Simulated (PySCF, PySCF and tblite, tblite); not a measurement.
# C₃H₆O₂: a scan of pseudorotation, part 3 of 4

PySCF and tblite. Atoms count from 0.

## 16. Couplings, coordinate held at 144.1: B3LYP/6-31G*+pcJ-1

Job settings and geometry (Å):

```
{"job": {"kind": "j", "xc": "B3LYP", "basis": {"default": "6-31G*", "H": "pcJ-1"}, "nuclei": ["H"], "every": 2, "pop": false}, "charge": 0, "multiplicity": 1}
C     -0.336896     1.070548    -0.011355
C     -0.962000    -0.298687     0.281868
O     -0.047796    -1.187912    -0.321873
C      1.207374    -0.609758    -0.138316
O      1.049479     0.790707    -0.096569
H     -0.686738     1.473096    -0.969729
H     -0.507969     1.802993     0.780085
H     -1.938368    -0.449262    -0.174997
H     -1.018837    -0.479010     1.364439
H      1.665115    -0.942831     0.813193
H      1.854419    -0.896117    -0.975041
```

The log of the run:

```text
coarse grid: 9152 points
cycle   1  E = -268.2828683086  dE =  7.573e-01  |g| = 7.563e-01  |ddm| = 2.872e+00
cycle   2  E = -268.1547093400  dE =  1.282e-01  |g| = 1.128e+00  |ddm| = 1.388e+00
cycle   3  E = -268.3883018892  dE = -2.336e-01  |g| = 6.273e-02  |ddm| = 8.768e-01
cycle   4  E = -268.3890324550  dE = -7.306e-04  |g| = 2.378e-02  |ddm| = 6.066e-02
cycle   5  E = -268.3891626505  dE = -1.302e-04  |g| = 7.846e-03  |ddm| = 2.504e-02
cycle   6  E = -268.3891761882  dE = -1.354e-05  |g| = 1.024e-03  |ddm| = 6.178e-03
cycle   7  E = -268.3891763766  dE = -1.883e-07  |g| = 4.254e-04  |ddm| = 1.084e-03
final grid: 88272 points
cycle   8  E = -268.3483804148  dE = -2.434e-05  |g| = 6.036e-03  |ddm| = 1.654e-02
cycle   9  E = -268.3483750943  dE =  5.321e-06  |g| = 8.018e-03  |ddm| = 1.003e-02
cycle  10  E = -268.3483888389  dE = -1.374e-05  |g| = 8.119e-04  |ddm| = 5.403e-03
cycle  11  E = -268.3483889692  dE = -1.303e-07  |g| = 1.704e-04  |ddm| = 8.076e-04
cycle  12  E = -268.3483889747  dE = -5.506e-09  |g| = 2.380e-05  |ddm| = 1.433e-04
cycle  13  E = -268.3483889748  dE = -9.550e-11  |g| = 9.472e-06  |ddm| = 2.341e-05
converged SCF energy = -268.3483889748

Indirect spin-spin couplings (Hz)
  i      j    bonds     total        FC       PSO       DSO        SD
  5 H    6 H    2     -6.637    -6.176     1.808    -2.269         -
  5 H    7 H    3      6.637     6.510    -0.049     0.176         -
  5 H    8 H    3     10.090    10.987     1.722    -2.619         -
  5 H   10 H    4     -0.761    -0.339     0.787    -1.209         -
  6 H    7 H    3      0.512     1.003     1.047    -1.538         -
  6 H    8 H    3      7.154     7.002    -0.102     0.253         -
  6 H    9 H    4     -0.594    -0.170     0.824    -1.249         -
  6 H   10 H    4     -0.965    -0.177     1.684    -2.473         -
  7 H    8 H    2     -8.235    -7.758     1.807    -2.284         -
  7 H    9 H    4     -1.447    -0.679     1.560    -2.328         -
  7 H   10 H    4     -1.268    -0.583     1.468    -2.152         -
  8 H    9 H    4      0.376     0.263    -0.355     0.469         -
  8 H   10 H    4     -1.350    -0.548     1.603    -2.404         -
  9 H   10 H    2     -0.122     0.264     1.670    -2.056         -
```

Run time: 6.9 s. Hardware: 1 thread of Intel Xeon Platinum 8375C at 2.90GHz, shared host; peak memory 0.63 GiB.

This run: HOMO -6.82 eV, LUMO 1.33 eV; dipole 1.30 D.

## 17. Couplings, coordinate held at 216: B3LYP/6-31G*+pcJ-1

Job settings and geometry (Å):

```
{"job": {"kind": "j", "xc": "B3LYP", "basis": {"default": "6-31G*", "H": "pcJ-1"}, "nuclei": ["H"], "every": 2, "pop": false}, "charge": 0, "multiplicity": 1}
C     -0.253666     1.052988     0.000517
C     -1.010704    -0.273830     0.229537
O     -0.045748    -1.277245    -0.034944
C      1.194586    -0.631210    -0.131569
O      0.949604     0.651790    -0.618552
H     -0.768048     1.739054    -0.671534
H     -0.046393     1.553854     0.956043
H     -1.842563    -0.411963    -0.465787
H     -1.377651    -0.358349     1.258676
H      1.679884    -0.585913     0.865392
H      1.833628    -1.172221    -0.833003
```

The log of the run:

```text
coarse grid: 9152 points
cycle   1  E = -268.2826011430  dE =  7.593e-01  |g| = 7.585e-01  |ddm| = 2.873e+00
cycle   2  E = -268.1488847026  dE =  1.337e-01  |g| = 1.141e+00  |ddm| = 1.416e+00
cycle   3  E = -268.3886940871  dE = -2.398e-01  |g| = 6.428e-02  |ddm| = 9.065e-01
cycle   4  E = -268.3894588939  dE = -7.648e-04  |g| = 2.520e-02  |ddm| = 6.347e-02
cycle   5  E = -268.3896066566  dE = -1.478e-04  |g| = 7.840e-03  |ddm| = 2.623e-02
cycle   6  E = -268.3896202069  dE = -1.355e-05  |g| = 9.304e-04  |ddm| = 6.120e-03
cycle   7  E = -268.3896203656  dE = -1.587e-07  |g| = 4.050e-04  |ddm| = 1.034e-03
final grid: 88272 points
cycle   8  E = -268.3483710513  dE = -2.297e-05  |g| = 6.128e-03  |ddm| = 1.625e-02
cycle   9  E = -268.3483659328  dE =  5.119e-06  |g| = 7.993e-03  |ddm| = 1.014e-02
cycle  10  E = -268.3483797964  dE = -1.386e-05  |g| = 8.538e-04  |ddm| = 5.493e-03
cycle  11  E = -268.3483799393  dE = -1.429e-07  |g| = 1.655e-04  |ddm| = 8.327e-04
cycle  12  E = -268.3483799444  dE = -5.102e-09  |g| = 2.666e-05  |ddm| = 1.346e-04
cycle  13  E = -268.3483799445  dE = -8.168e-11  |g| = 1.801e-05  |ddm| = 3.110e-05
converged SCF energy = -268.3483799445

Indirect spin-spin couplings (Hz)
  i      j    bonds     total        FC       PSO       DSO        SD
  5 H    6 H    2     -8.042    -7.577     1.806    -2.270         -
  5 H    7 H    3      8.882     8.714    -0.128     0.297         -
  5 H    8 H    3      3.051     3.664     1.252    -1.865         -
  5 H    9 H    4     -1.431    -0.656     1.587    -2.363         -
  5 H   10 H    4     -1.003    -0.306     1.483    -2.181         -
  6 H    7 H    3      7.914     8.705     1.540    -2.331         -
  6 H    8 H    3      9.897     9.647    -0.284     0.535         -
  6 H    9 H    4      0.378     0.239    -0.396     0.536         -
  6 H   10 H    4     -1.532    -0.742     1.564    -2.353         -
  7 H    8 H    2     -6.848    -6.395     1.807    -2.260         -
  7 H    9 H    4     -0.896    -0.112     1.683    -2.468         -
  7 H   10 H    4     -1.304    -0.687     1.260    -1.877         -
  8 H    9 H    4      0.368     0.502     0.182    -0.316         -
  8 H   10 H    4     -1.294    -0.504     1.633    -2.423         -
  9 H   10 H    2     -1.248    -0.850     1.675    -2.073         -
```

It took 6.2 s on 1 thread of Intel Xeon Platinum 8375C at 2.90GHz, shared host; peak memory 0.63 GiB.

Key values: HOMO -7.00 eV, LUMO 1.28 eV; dipole 1.40 D.

## 18. Couplings, coordinate held at 288: B3LYP/6-31G*+pcJ-1

Job settings and geometry (Å):

```
{"job": {"kind": "j", "xc": "B3LYP", "basis": {"default": "6-31G*", "H": "pcJ-1"}, "nuclei": ["H"], "every": 2, "pop": false}, "charge": 0, "multiplicity": 1}
C     -0.285945     1.071295     0.059220
C     -1.008430    -0.266519     0.227524
O      0.057178    -1.153273     0.501773
C      1.202500    -0.629814    -0.120710
O      0.933016     0.683025    -0.541102
H     -0.787627     1.772396    -0.606535
H     -0.101214     1.541686     1.034872
H     -1.518747    -0.555615    -0.701425
H     -1.705710    -0.296344     1.063804
H      2.027554    -0.655274     0.609132
H      1.482970    -1.221288    -1.007215
```

The log of the run:

```text
coarse grid: 9152 points
cycle   1  E = -268.2834235836  dE =  7.546e-01  |g| = 7.554e-01  |ddm| = 2.868e+00
cycle   2  E = -268.1566306745  dE =  1.268e-01  |g| = 1.125e+00  |ddm| = 1.381e+00
cycle   3  E = -268.3885575030  dE = -2.319e-01  |g| = 6.255e-02  |ddm| = 8.698e-01
cycle   4  E = -268.3892869061  dE = -7.294e-04  |g| = 2.311e-02  |ddm| = 5.972e-02
cycle   5  E = -268.3894096813  dE = -1.228e-04  |g| = 7.781e-03  |ddm| = 2.455e-02
cycle   6  E = -268.3894232004  dE = -1.352e-05  |g| = 7.641e-04  |ddm| = 6.145e-03
cycle   7  E = -268.3894233193  dE = -1.189e-07  |g| = 2.902e-04  |ddm| = 8.607e-04
final grid: 88272 points
cycle   8  E = -268.3483185044  dE = -2.318e-05  |g| = 5.996e-03  |ddm| = 1.623e-02
cycle   9  E = -268.3483137054  dE =  4.799e-06  |g| = 7.800e-03  |ddm| = 1.003e-02
cycle  10  E = -268.3483269139  dE = -1.321e-05  |g| = 8.170e-04  |ddm| = 5.375e-03
cycle  11  E = -268.3483270435  dE = -1.296e-07  |g| = 1.690e-04  |ddm| = 7.946e-04
cycle  12  E = -268.3483270488  dE = -5.304e-09  |g| = 2.567e-05  |ddm| = 1.399e-04
cycle  13  E = -268.3483270489  dE = -7.913e-11  |g| = 1.627e-05  |ddm| = 2.728e-05
converged SCF energy = -268.3483270489

Indirect spin-spin couplings (Hz)
  i      j    bonds     total        FC       PSO       DSO        SD
  5 H    6 H    2     -7.486    -7.010     1.812    -2.288         -
  5 H    7 H    3      5.646     5.545    -0.003     0.105         -
  5 H    8 H    3      0.022     0.478     0.985    -1.441         -
  5 H    9 H    4     -1.210    -0.435     1.628    -2.403         -
  5 H   10 H    4     -1.420    -0.819     1.259    -1.859         -
  6 H    7 H    3     10.062    10.987     1.778    -2.703         -
  6 H    8 H    3      5.655     5.551    -0.007     0.111         -
  6 H    9 H    4      0.207     0.347     0.170    -0.309         -
  6 H   10 H    4     -0.548     0.257     1.686    -2.490         -
  7 H    8 H    2     -7.480    -7.004     1.812    -2.289         -
  7 H    9 H    4     -0.553     0.251     1.687    -2.492         -
  7 H   10 H    4      0.204     0.345     0.172    -0.312         -
  8 H    9 H    4     -1.421    -0.821     1.258    -1.858         -
  8 H   10 H    4     -1.206    -0.431     1.628    -2.402         -
  9 H   10 H    2      0.627     1.007     1.671    -2.051         -
```

Wall time 5.6 s (1 thread of Intel Xeon Platinum 8375C at 2.90GHz, shared host); peak memory 0.63 GiB.

This run: HOMO -6.80 eV, LUMO 1.36 eV; dipole 1.20 D.

## 19. Couplings, coordinate held at 36: B3LYP/6-31G*+pcJ-1

Job settings and geometry (Å):

```
{"job": {"kind": "j", "xc": "B3LYP", "basis": {"default": "6-31G*", "H": "pcJ-1"}, "nuclei": ["H"], "every": 2, "pop": false}, "charge": 0, "multiplicity": 1}
C     -0.276590     1.047593     0.041468
C     -0.986645    -0.296695     0.314834
O      0.064631    -1.245730     0.361091
C      1.214873    -0.595545    -0.106769
O      1.089444     0.750117     0.234873
H     -0.455087     1.382501    -0.989543
H     -0.554368     1.837340     0.738833
H     -1.696102    -0.551180    -0.480390
H     -1.499609    -0.311478     1.279370
H      2.096294    -1.016207     0.381546
H      1.299373    -0.714337    -1.206839
```

The log of the run:

```text
coarse grid: 9152 points
cycle   1  E = -268.2823043084  dE =  7.604e-01  |g| = 7.581e-01  |ddm| = 2.873e+00
cycle   2  E = -268.1486395257  dE =  1.337e-01  |g| = 1.141e+00  |ddm| = 1.416e+00
cycle   3  E = -268.3883098163  dE = -2.397e-01  |g| = 6.432e-02  |ddm| = 9.068e-01
cycle   4  E = -268.3890755358  dE = -7.657e-04  |g| = 2.521e-02  |ddm| = 6.349e-02
cycle   5  E = -268.3892232390  dE = -1.477e-04  |g| = 7.854e-03  |ddm| = 2.623e-02
cycle   6  E = -268.3892367997  dE = -1.356e-05  |g| = 9.831e-04  |ddm| = 6.137e-03
cycle   7  E = -268.3892369739  dE = -1.743e-07  |g| = 4.241e-04  |ddm| = 1.071e-03
final grid: 88272 points
cycle   8  E = -268.3483787752  dE = -2.285e-05  |g| = 6.082e-03  |ddm| = 1.643e-02
cycle   9  E = -268.3483732179  dE =  5.557e-06  |g| = 8.111e-03  |ddm| = 1.007e-02
cycle  10  E = -268.3483872640  dE = -1.405e-05  |g| = 8.519e-04  |ddm| = 5.530e-03
cycle  11  E = -268.3483874082  dE = -1.443e-07  |g| = 1.683e-04  |ddm| = 8.416e-04
cycle  12  E = -268.3483874135  dE = -5.241e-09  |g| = 3.487e-05  |ddm| = 1.390e-04
cycle  13  E = -268.3483874136  dE = -1.287e-10  |g| = 2.418e-05  |ddm| = 4.117e-05
converged SCF energy = -268.3483874136

Indirect spin-spin couplings (Hz)
  i      j    bonds     total        FC       PSO       DSO        SD
  5 H    6 H    2     -8.050    -7.586     1.804    -2.268         -
  5 H    7 H    3      9.865     9.619    -0.276     0.522         -
  5 H    8 H    3      7.922     8.715     1.542    -2.334         -
  5 H    9 H    4     -1.537    -0.749     1.561    -2.350         -
  5 H   10 H    4      0.371     0.225    -0.410     0.556         -
  6 H    7 H    3      3.025     3.637     1.251    -1.863         -
  6 H    8 H    3      8.890     8.718    -0.136     0.309         -
  6 H    9 H    4     -0.985    -0.286     1.489    -2.188         -
  6 H   10 H    4     -1.435    -0.660     1.585    -2.360         -
  7 H    8 H    2     -6.846    -6.391     1.810    -2.265         -
  7 H    9 H    4     -1.302    -0.512     1.633    -2.423         -
  7 H   10 H    4      0.367     0.499     0.178    -0.310         -
  8 H    9 H    4     -1.300    -0.681     1.265    -1.884         -
  8 H   10 H    4     -0.905    -0.120     1.684    -2.469         -
  9 H   10 H    2     -1.367    -0.970     1.673    -2.070         -
```

It took 5.7 s on 1 thread of Intel Xeon Platinum 8375C at 2.90GHz, shared host; peak memory 0.63 GiB.

This run: HOMO -7.01 eV, LUMO 1.28 eV; dipole 1.41 D.

## 20. Couplings, coordinate held at 108: B3LYP/6-31G*+pcJ-1

Job settings and geometry (Å):

```
{"job": {"kind": "j", "xc": "B3LYP", "basis": {"default": "6-31G*", "H": "pcJ-1"}, "nuclei": ["H"], "every": 2, "pop": false}, "charge": 0, "multiplicity": 1}
C     -0.325969     1.056241    -0.002245
C     -0.985804    -0.288868     0.307044
O     -0.044326    -1.212144    -0.201149
C      1.217890    -0.599953    -0.128830
O      1.047246     0.764253     0.158455
H     -0.534468     1.365807    -1.035653
H     -0.589127     1.855413     0.689552
H     -1.935112    -0.448790    -0.202695
H     -1.110138    -0.424743     1.390081
H      1.833322    -1.042077     0.671316
H      1.721892    -0.745342    -1.097869
```

The log of the run:

```text
coarse grid: 9152 points
cycle   1  E = -268.2832502925  dE =  7.549e-01  |g| = 7.550e-01  |ddm| = 2.868e+00
cycle   2  E = -268.1565863281  dE =  1.267e-01  |g| = 1.124e+00  |ddm| = 1.380e+00
cycle   3  E = -268.3882690127  dE = -2.317e-01  |g| = 6.255e-02  |ddm| = 8.696e-01
cycle   4  E = -268.3889983737  dE = -7.294e-04  |g| = 2.310e-02  |ddm| = 5.971e-02
cycle   5  E = -268.3891210277  dE = -1.227e-04  |g| = 7.781e-03  |ddm| = 2.454e-02
cycle   6  E = -268.3891345463  dE = -1.352e-05  |g| = 7.641e-04  |ddm| = 6.143e-03
cycle   7  E = -268.3891346652  dE = -1.188e-07  |g| = 2.904e-04  |ddm| = 8.607e-04
final grid: 88272 points
cycle   8  E = -268.3483029203  dE = -2.475e-05  |g| = 6.209e-03  |ddm| = 1.717e-02
cycle   9  E = -268.3482973242  dE =  5.596e-06  |g| = 8.227e-03  |ddm| = 1.015e-02
cycle  10  E = -268.3483117336  dE = -1.441e-05  |g| = 8.463e-04  |ddm| = 5.582e-03
cycle  11  E = -268.3483118744  dE = -1.408e-07  |g| = 1.697e-04  |ddm| = 8.281e-04
cycle  12  E = -268.3483118798  dE = -5.427e-09  |g| = 3.234e-05  |ddm| = 1.461e-04
cycle  13  E = -268.3483118799  dE = -1.057e-10  |g| = 2.294e-05  |ddm| = 3.751e-05
converged SCF energy = -268.3483118799

Indirect spin-spin couplings (Hz)
  i      j    bonds     total        FC       PSO       DSO        SD
  5 H    6 H    2     -7.466    -6.989     1.812    -2.289         -
  5 H    7 H    3      5.691     5.586    -0.010     0.115         -
  5 H    8 H    3     10.063    10.988     1.776    -2.701         -
  5 H    9 H    4     -0.547     0.257     1.687    -2.491         -
  5 H   10 H    4      0.207     0.348     0.172    -0.314         -
  6 H    7 H    3      0.031     0.489     0.987    -1.444         -
  6 H    8 H    3      5.676     5.574    -0.005     0.108         -
  6 H    9 H    4     -1.416    -0.817     1.256    -1.856         -
  6 H   10 H    4     -1.207    -0.432     1.628    -2.403         -
  7 H    8 H    2     -7.472    -6.996     1.812    -2.289         -
  7 H    9 H    4     -1.201    -0.426     1.628    -2.403         -
  7 H   10 H    4     -1.418    -0.819     1.256    -1.855         -
  8 H    9 H    4      0.203     0.345     0.175    -0.317         -
  8 H   10 H    4     -0.552     0.253     1.687    -2.492         -
  9 H   10 H    2      0.664     1.044     1.671    -2.052         -
```

Wall time 6.3 s (1 thread of Intel Xeon Platinum 8375C at 2.90GHz, shared host); peak memory 0.63 GiB.

This run: HOMO -6.80 eV, LUMO 1.36 eV; dipole 1.20 D.

## 21. Couplings, coordinate held at 180: B3LYP/6-31G*+pcJ-1

Job settings and geometry (Å):

```
{"job": {"kind": "j", "xc": "B3LYP", "basis": {"default": "6-31G*", "H": "pcJ-1"}, "nuclei": ["H"], "every": 2, "pop": false}, "charge": 0, "multiplicity": 1}
C     -0.319589     1.064188    -0.007210
C     -0.958770    -0.318298     0.249245
O     -0.023656    -1.225403    -0.293430
C      1.210530    -0.594393    -0.146570
O      1.006594     0.767359    -0.408832
H     -0.806658     1.608523    -0.819949
H     -0.315140     1.682983     0.896699
H     -1.909426    -0.461407    -0.262732
H     -1.086265    -0.497305     1.325607
H      1.598484    -0.730078     0.884047
H      1.919807    -1.003844    -0.868758
```

The log of the run:

```text
coarse grid: 9152 points
cycle   1  E = -268.2822537561  dE =  7.617e-01  |g| = 7.580e-01  |ddm| = 2.873e+00
cycle   2  E = -268.1485697761  dE =  1.337e-01  |g| = 1.141e+00  |ddm| = 1.416e+00
cycle   3  E = -268.3882264747  dE = -2.397e-01  |g| = 6.436e-02  |ddm| = 9.073e-01
cycle   4  E = -268.3889928052  dE = -7.663e-04  |g| = 2.526e-02  |ddm| = 6.357e-02
cycle   5  E = -268.3891411440  dE = -1.483e-04  |g| = 7.845e-03  |ddm| = 2.627e-02
cycle   6  E = -268.3891546847  dE = -1.354e-05  |g| = 9.616e-04  |ddm| = 6.127e-03
cycle   7  E = -268.3891548524  dE = -1.676e-07  |g| = 4.178e-04  |ddm| = 1.057e-03
final grid: 88272 points
cycle   8  E = -268.3483814500  dE = -2.503e-05  |g| = 6.060e-03  |ddm| = 1.812e-02
cycle   9  E = -268.3483759135  dE =  5.537e-06  |g| = 8.089e-03  |ddm| = 9.885e-03
cycle  10  E = -268.3483898204  dE = -1.391e-05  |g| = 8.232e-04  |ddm| = 5.441e-03
cycle  11  E = -268.3483899560  dE = -1.356e-07  |g| = 1.659e-04  |ddm| = 8.311e-04
cycle  12  E = -268.3483899612  dE = -5.246e-09  |g| = 2.137e-05  |ddm| = 1.355e-04
cycle  13  E = -268.3483899613  dE = -8.100e-11  |g| = 7.905e-06  |ddm| = 2.149e-05
converged SCF energy = -268.3483899613

Indirect spin-spin couplings (Hz)
  i      j    bonds     total        FC       PSO       DSO        SD
  5 H    6 H    2     -6.812    -6.356     1.812    -2.268         -
  5 H    7 H    3      8.858     8.687    -0.131     0.302         -
  5 H    8 H    3      7.959     8.752     1.544    -2.338         -
  5 H    9 H    4     -0.912    -0.127     1.684    -2.469         -
  5 H   10 H    4     -1.296    -0.675     1.270    -1.891         -
  6 H    7 H    3      2.994     3.605     1.249    -1.860         -
  6 H    8 H    3      9.882     9.634    -0.278     0.526         -
  6 H    9 H    4      0.377     0.505     0.169    -0.296         -
  6 H   10 H    4     -1.309    -0.519     1.632    -2.421         -
  7 H    8 H    2     -8.123    -7.660     1.804    -2.266         -
  7 H    9 H    4     -1.436    -0.661     1.583    -2.359         -
  7 H   10 H    4     -0.963    -0.261     1.495    -2.197         -
  8 H    9 H    4      0.373     0.218    -0.430     0.586         -
  8 H   10 H    4     -1.543    -0.755     1.559    -2.347         -
  9 H   10 H    2     -1.364    -0.966     1.674    -2.073         -
```

It took 6.8 s on 1 thread of Intel Xeon Platinum 8375C at 2.90GHz, shared host; peak memory 0.63 GiB.

In short: HOMO -7.01 eV, LUMO 1.28 eV; dipole 1.41 D.

## 22. Couplings, coordinate held at 251.9: B3LYP/6-31G*+pcJ-1

Job settings and geometry (Å):

```
{"job": {"kind": "j", "xc": "B3LYP", "basis": {"default": "6-31G*", "H": "pcJ-1"}, "nuclei": ["H"], "every": 2, "pop": false}, "charge": 0, "multiplicity": 1}
C     -0.264733     1.048275     0.035057
C     -1.026755    -0.269860     0.221560
O      0.001812    -1.243421     0.267472
C      1.203509    -0.622913    -0.132233
O      0.897604     0.634938    -0.649776
H     -0.784029     1.779233    -0.581935
H     -0.003814     1.490730     1.006881
H     -1.685119    -0.475938    -0.631400
H     -1.601830    -0.309222     1.149025
H      1.868834    -0.540075     0.749012
H      1.698421    -1.215110    -0.910222
```

The log of the run:

```text
coarse grid: 9152 points
cycle   1  E = -268.2830163973  dE =  7.564e-01  |g| = 7.561e-01  |ddm| = 2.871e+00
cycle   2  E = -268.1547625239  dE =  1.283e-01  |g| = 1.128e+00  |ddm| = 1.389e+00
cycle   3  E = -268.3884089940  dE = -2.336e-01  |g| = 6.271e-02  |ddm| = 8.777e-01
cycle   4  E = -268.3891389521  dE = -7.300e-04  |g| = 2.380e-02  |ddm| = 6.066e-02
cycle   5  E = -268.3892693923  dE = -1.304e-04  |g| = 7.847e-03  |ddm| = 2.506e-02
cycle   6  E = -268.3892829129  dE = -1.352e-05  |g| = 1.044e-03  |ddm| = 6.178e-03
cycle   7  E = -268.3892831083  dE = -1.954e-07  |g| = 4.292e-04  |ddm| = 1.098e-03
final grid: 88272 points
cycle   8  E = -268.3483990339  dE = -2.204e-05  |g| = 6.395e-03  |ddm| = 1.407e-02
cycle   9  E = -268.3483925495  dE =  6.484e-06  |g| = 8.656e-03  |ddm| = 1.044e-02
cycle  10  E = -268.3484082809  dE = -1.573e-05  |g| = 8.640e-04  |ddm| = 5.789e-03
cycle  11  E = -268.3484084314  dE = -1.505e-07  |g| = 1.677e-04  |ddm| = 8.500e-04
cycle  12  E = -268.3484084366  dE = -5.179e-09  |g| = 3.949e-05  |ddm| = 1.428e-04
cycle  13  E = -268.3484084367  dE = -1.677e-10  |g| = 2.622e-05  |ddm| = 4.519e-05
converged SCF energy = -268.3484084367

Indirect spin-spin couplings (Hz)
  i      j    bonds     total        FC       PSO       DSO        SD
  5 H    6 H    2     -8.264    -7.789     1.806    -2.281         -
  5 H    7 H    3      6.603     6.477    -0.046     0.172         -
  5 H    8 H    3      0.502     0.990     1.044    -1.533         -
  5 H    9 H    4     -1.449    -0.682     1.558    -2.326         -
  5 H   10 H    4     -1.260    -0.575     1.470    -2.155         -
  6 H    7 H    3     10.101    10.998     1.722    -2.619         -
  6 H    8 H    3      7.123     6.972    -0.101     0.252         -
  6 H    9 H    4      0.376     0.259    -0.363     0.480         -
  6 H   10 H    4     -1.353    -0.552     1.601    -2.403         -
  7 H    8 H    2     -6.606    -6.145     1.808    -2.270         -
  7 H   10 H    4     -0.764    -0.342     0.787    -1.209         -
  8 H    9 H    4     -0.596    -0.173     0.823    -1.247         -
  8 H   10 H    4     -0.963    -0.174     1.683    -2.472         -
  9 H   10 H    2     -0.105     0.282     1.671    -2.058         -
```

Run time: 6.3 s. Hardware: 1 thread of Intel Xeon Platinum 8375C at 2.90GHz, shared host; peak memory 0.63 GiB.

In short: HOMO -6.82 eV, LUMO 1.33 eV; dipole 1.30 D.

[end of part 3 of 4]
